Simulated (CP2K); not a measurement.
# C3H6F2 (1,3-difluoropropane): PM6

Aim: the vertical singlet–triplet gap of C3H6F2 (1,3-difluoropropane) at PM6, from 2 runs. 

Program for the calculation: CP2K 2026.2.

4 further runs of the same task are left out: 2 that didn't finish, 2 set aside as unsound or not needed.

## Step 1: The structure to begin with

The species is C3H6F2 (11 atoms), meant as a singlet with charge 0. SMILES: `FCCCF`. The coordinates come from a PBE0-D4/def2-TZVP relaxation. This is one conformer, not always the lowest.

Bond lengths: F1–C2 1.383 Å, C2–C3 1.509 Å, C3–C4 1.507 Å, C4–F5 1.386 Å, C2–H6 1.096 Å, C2–H7 1.093 Å, C3–H8 1.093 Å, C3–H9 1.095 Å, C4–H10 1.095 Å, C4–H11 1.093 Å. Some angles: F1–C2–C3 109.8°, C2–C3–C4 112.4°, C3–C4–F5 110.3°, F1–C2–H6 107.7°, F1–C2–H7 107.9°, C3–C2–H6 111.1°, C3–C2–H7 111.3°, C2–C3–H8 109.6°, C2–C3–H9 109.3°, C4–C3–H8 109.6°.

## Step 2: A single-point energy at PM6

File run.inp:

```
&GLOBAL
  PROJECT run
  RUN_TYPE ENERGY
  PRINT_LEVEL MEDIUM
&END

&FORCE_EVAL
  METHOD QS
  &DFT
    &QS
      METHOD PM6
      EPS_DEFAULT 1.0E-10
      &SE
        &COULOMB
          CUTOFF [angstrom] 50
          RC_RANGE [angstrom] 0
        &END
        &EXCHANGE
          CUTOFF [angstrom] 50
          RC_RANGE [angstrom] 0
        &END
      &END
    &END
    &POISSON
      PERIODIC NONE
      POISSON_SOLVER ANALYTIC
    &END
    &SCF
      SCF_GUESS ATOMIC
      EPS_SCF 1.0E-06
      MAX_SCF 80
      ADDED_MOS 4
      &DIAGONALIZATION
        ALGORITHM STANDARD
      &END
      &MIXING
        METHOD DIRECT_P_MIXING
        ALPHA 0.4
      &END
    &END
    &PRINT
      &MOMENTS
        PERIODIC F
        REFERENCE COM
        MAX_MOMENT 1
      &END
      &MO ON
        ENERGIES T
        OCCUPATION_NUMBERS T
        NDIGITS 6
        &EACH
          QS_SCF 0
        &END
        ADD_LAST NUMERIC
      &END
      &HIRSHFELD OFF
      &END
    &END
  &END
  &SUBSYS
    &CELL
      ABC 11.9 11.6 10.9
      PERIODIC NONE
    &END
    &COORD
      UNIT bohr
      F     -3.7121780     2.7074106    -0.2023897
      C     -1.3517211     1.8910489     0.5680517
      C     -0.7086473    -0.5646502    -0.7328358
      C      1.8283100    -1.5839684     0.0655735
      F      3.7333429     0.0759670    -0.6258773
      H     -1.4069011     1.6540773     2.6240737
      H      0.0151178     3.3671140     0.1022342
      H     -0.7335917    -0.2915847    -2.7809210
      H     -2.1506973    -1.9770315    -0.2779787
      H      1.9392369    -1.8294439     2.1180050
      H      2.2174046    -3.3977276    -0.8426289
    &END
    &TOPOLOGY
      &CENTER_COORDINATES
      &END
    &END
  &END
&END
```

Command:

```bash
$ OMP_NUM_THREADS=1 cp2k.psmp -i run.inp -o run.out
```

Standard output:

```text
CP2K| version string:                                       CP2K version 2026.2
[...]
 GLOBAL| Method name                                                        CP2K
[...]
 GLOBAL| Run type                                                         ENERGY
[...]
                             - Atoms:                                         11
[...]
                             - Spherical basis functions:                     26
[...]
 Number of electrons:                                                         32
[...]
     1 P_Mix/Diag. 0.40E+00    0.0     0.81963075       -44.1663159237 -4.42E+01
[...]
    17 DIIS/Diag.  0.17E-06    0.0     0.00000058       -51.1403458132 -1.71E-11
  *** SCF run converged in    17 steps ***
  Core-core repulsion energy [eV]:                           2540.66422116591411
  Core Hamiltonian energy [eV]:                             -2294.25362707367140
  Two-electron integral energy [eV]:                        -3276.02034914533397
  Electronic energy [eV]:                                   -3932.26380164633792
  Total energy [eV]:                                        -1391.59958048042427
  Atomic reference energy [eV]:                              1386.82756356781192
  Heat of formation [kcal/mol]:                              -110.04533298679753
[...]
 SE_DIPOLE| Moment [Debye]         -0.21662227       1.71330639      -0.82515041
 SE_DIPOLE| Derivative [a.u.]       0.00000000       0.00000000       0.00000000
 ENERGY| Total FORCE_EVAL ( QS ) energy [hartree]            -51.140345813214971
[...]
```

Wall time 0.22 s (1 thread of Arm Neoverse V2, shared host).

## Step 3: The triplet

File gas.inp:

```
&GLOBAL
    PROJECT gas
    RUN_TYPE ENERGY
    PRINT_LEVEL MEDIUM
&END GLOBAL

&FORCE_EVAL
    METHOD QS
    &DFT
        MULTIPLICITY 3
        UNRESTRICTED_KOHN_SHAM T
        &QS
            METHOD PM6
            EPS_DEFAULT 1.0E-10
            &SE
                &COULOMB
                    CUTOFF [angstrom] 50
                    RC_RANGE [angstrom] 0
                &END COULOMB
                &EXCHANGE
                    CUTOFF [angstrom] 50
                    RC_RANGE [angstrom] 0
                &END EXCHANGE
            &END SE
        &END QS
        # isolated system
        &POISSON
            PERIODIC NONE
            POISSON_SOLVER ANALYTIC
        &END POISSON
        &SCF
            SCF_GUESS ATOMIC
            EPS_SCF 1.0E-06
            MAX_SCF 80
            ADDED_MOS 4
            &DIAGONALIZATION
                ALGORITHM STANDARD
            &END DIAGONALIZATION
            &MIXING
                METHOD DIRECT_P_MIXING
                ALPHA 0.4
            &END MIXING
        &END SCF
        &PRINT
            &MOMENTS
                PERIODIC F
                REFERENCE COM
                MAX_MOMENT 1
            &END MOMENTS
            &MO ON
                ENERGIES T
                OCCUPATION_NUMBERS T
                NDIGITS 6
                &EACH
                    QS_SCF 0
                &END EACH
                ADD_LAST NUMERIC
            &END MO
            &HIRSHFELD OFF
            &END HIRSHFELD
        &END PRINT
    &END DFT
    # structure
    &SUBSYS
        # vacuum box
        &CELL
            ABC 11.9 11.6 10.9
            PERIODIC NONE
        &END CELL
        &COORD
            UNIT bohr
            F     -3.7121780     2.7074106    -0.2023897
            C     -1.3517211     1.8910489     0.5680517
            C     -0.7086473    -0.5646502    -0.7328358
            C      1.8283100    -1.5839684     0.0655735
            F      3.7333429     0.0759670    -0.6258773
            H     -1.4069011     1.6540773     2.6240737
            H      0.0151178     3.3671140     0.1022342
            H     -0.7335917    -0.2915847    -2.7809210
            H     -2.1506973    -1.9770315    -0.2779787
            H      1.9392369    -1.8294439     2.1180050
            H      2.2174046    -3.3977276    -0.8426289
        &END COORD
        &TOPOLOGY
            &CENTER_COORDINATES
            &END CENTER_COORDINATES
        &END TOPOLOGY
    &END SUBSYS
&END FORCE_EVAL
```

Command:

```bash
$ OMP_NUM_THREADS=1 cp2k.psmp gas.inp > gas.out
```

Standard output:

```text
CP2K| version string:                                       CP2K version 2026.2
[...]
 GLOBAL| Method name                                                        CP2K
[...]
 GLOBAL| Run type                                                         ENERGY
[...]
                             - Atoms:                                         11
[...]
                             - Spherical basis functions:                     26
[...]
 Number of electrons:                                                         17
[...]
     1 P_Mix/Diag. 0.40E+00    0.0     0.41220151       -44.1663159237 -4.42E+01
[...]
    39 DIIS/Diag.  0.12E-06    0.0     0.00000069       -50.8971963023 -1.28E-13
  *** SCF run converged in    39 steps ***
  Core-core repulsion energy [eV]:                           2540.66422116591411
  Core Hamiltonian energy [eV]:                             -2291.43686975968103
  Two-electron integral energy [eV]:                        -3268.42099442190465
  Electronic energy [eV]:                                   -3925.64736697063336
  Total energy [eV]:                                        -1384.98314580471924
  Atomic reference energy [eV]:                              1386.82756356781192
  Heat of formation [kcal/mol]:                                42.53328741770576
[...]
 SE_DIPOLE| Moment [Debye]         -0.59699754       1.49254746      -1.17382081
 SE_DIPOLE| Derivative [a.u.]       0.00000000       0.00000000       0.00000000
 ENERGY| Total FORCE_EVAL ( QS ) energy [hartree]            -50.897196302312359
[...]
```

Run time: 0.28 s. Hardware: 1 thread of Arm Neoverse V2, shared host.

## Step 4: Summary of results

At PM6:

| quantity | value |
| --- | --- |
| singlet: total energy | -51.14035 Eh |
| singlet: dipole moment | 1.91 D |
| singlet: HOMO energy | -12.23 eV |
| singlet: LUMO energy | 2.72 eV |
| singlet: HOMO–LUMO gap | 14.95 eV |
| singlet: heat of formation | -110.0 kcal/mol |
| triplet: total energy | -50.89720 Eh |
| triplet: dipole moment | 1.99 D |
| triplet: HOMO energy (highest over α and β) | -6.69 eV |
| triplet: LUMO energy (lowest over α and β) | -3.70 eV |
| triplet: heat of formation | 42.5 kcal/mol |
| vertical energy of the triplet above the singlet | 6.616 eV |

What this shows: At this shape the triplet lies 6.62 eV (638 kJ/mol) above the singlet.
